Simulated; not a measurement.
CrCo3: from a trial structure to a relaxed crystal

Theory: DFT PBE, scalar-relativistic, plane waves, PAW. Cutoff 420 eV, Γ-centred k mesh, Gaussian smearing, collinear spin, first started from parallel moments.

This is the end of a relaxation of cell and atoms.

```
CELL_PARAMETERS angstrom
0.00000 2.81398 2.81398
2.81398 0.00000 2.81398
2.81398 2.81398 0.00000
ATOMIC_POSITIONS crystal
Cr 0.00000 0.00000 0.00000
Co 0.50000 0.50000 0.50000
Co 0.25000 0.25000 0.25000
Co 0.75000 0.75000 0.75000
```

Formation energies are uncorrected and refer to the elements' standard structures at the same level.

What space group does it have?

Fm-3m (No. 225). Conventional cell: a = 5.628 Å. Cr has 8 Co at 2.44 Å and 6 Co at 2.81 Å; Co on Wyckoff site b (1 atom of the primitive cell) has 8 Co at 2.44 Å and 6 Cr at 2.81 Å; Co on Wyckoff site c (2 atoms of the primitive cell) has 4 Co at 2.44 Å, 4 Cr at 2.44 Å and 6 Co at 2.81 Å.

How far does it lie from the elements in energy?

0.21 eV/atom.

Is it a metal?

Yes, bands cross the Fermi level on the 14×14×14 mesh.

What net moment does it keep?

1.17 μB per atom, with site moments up to 1.54 μB.

The final run used a 14×14×14 mesh on its 4-atom cell and 0.10 eV smearing. The k mesh leaves about 4 meV/atom of noise in metals. The cell came from a trial start, so CrCo3 may not exist in this structure.

Cost: 3 runs of about 2.3 core-minutes in all, on Intel Xeon Platinum 8488C (Sapphire Rapids) (shared hosts).